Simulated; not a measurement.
in.yaml

```yaml
crystal:
  periodic: [false, false, false]
  atoms:
    - {symbol: P, position_ang: [0.000000, 0.000000, 0.000000]}
    - {symbol: H, position_ang: [0.000000, 0.000000, 1.428200]}
basis:
  gaussian: {orbitals: pcseg-2}
total_charge: 1
magnetization: {spin_polarized: true, initial_magnetization: 3}
correlation: {method: ccsd, electrons: valence}
output: {forces: true}
```

```sh
$ dft run in.yaml --threads 1 --pin off --events-out ev --progress --plain --max-ram 2393MiB
```

Log:

```
292 factors; integrals over basis functions are off by at most 9.0e-4 eV
mean field evaluation 1: about -9275.8625 eV, gradient 6.7e0 eV
mean field evaluation 2: about -9275.8724 eV, gradient 6.8e0 eV
mean field evaluation 4: about -9276.2870 eV, gradient 1.2e0 eV
mean field evaluation 8: about -9276.3305 eV, gradient 5.6e-3 eV
mean field evaluation 16: about -9276.3156 eV, gradient 2.1e-1 eV
mean field -9276.33047643 eV, -340.8988572861 hartree, gradient 9.4e-6 eV, S^2 3.753363; 0 other end points of the search recorded, 0 dependent functions left out
5 core orbitals not correlated: weight in the atoms' cores, before any rotation towards them, 1.000 or more for the frozen orbitals, at most 0.000 for the correlated occupied ones
reference -9276.33047643 eV, -340.8988572861 hartree; 4, 1 occupied and 39, 42 virtual orbitals, 292 factors
second order -1.90573050 eV of doubles, -0.00000000 eV of singles
cycle   1  -2.24637082 eV  change   -3.4e-1 eV  update   5.0e-2
cycle   2  -2.40246865 eV  change   -1.6e-1 eV  update   2.4e-2
cycle   3  -2.41927327 eV  change   -1.7e-2 eV  update   1.0e-2
cycle   4  -2.42164250 eV  change   -2.4e-3 eV  update   3.2e-3
cycle   5  -2.42189180 eV  change   -2.5e-4 eV  update   1.2e-3
cycle   6  -2.42194271 eV  change   -5.1e-5 eV  update   3.0e-4
cycle   7  -2.42211021 eV  change   -1.7e-4 eV  update   7.4e-5
cycle   8  -2.42205038 eV  change    6.0e-5 eV  update   2.1e-5
cycle   9  -2.42206643 eV  change   -1.6e-5 eV  update   7.7e-6
cycle  10  -2.42206367 eV  change    2.8e-6 eV  update   2.4e-6
the calculation of the forces begins
Total energy: -9278.75254010 eV, -340.9878664842 hartree
Atom 0 at     0.000000     0.000000     0.000000 Å, force     0.000000    -0.000000    -0.650598 eV/Å
Atom 1 at     0.000000     0.000000     1.428200 Å, force    -0.000000    -0.000000     0.650598 eV/Å
Dipole moment:     0.000000    -0.000000     0.160655 e Å
```

Forces (eV/Å):
```
P    0.000  0.000 -0.651
H    0.000  0.000  0.651
```

Ran on 1 thread of Arm Neoverse V2, shared host: 1.2 s wall, 0.12 GiB peak host memory.
